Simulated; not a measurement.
Results of LC-ωPBE (plane waves, PAW) for rock-salt YN.

Run with plane-wave cutoff 520 eV, 10×10×10 k mesh, finite displacements, scalar-relativistic PAW data made under PBE.

Computed at the level's own relaxed cell.

What does this level give for the TO(Γ) frequency?


* **TO(Γ) frequency**: 240 cm⁻¹
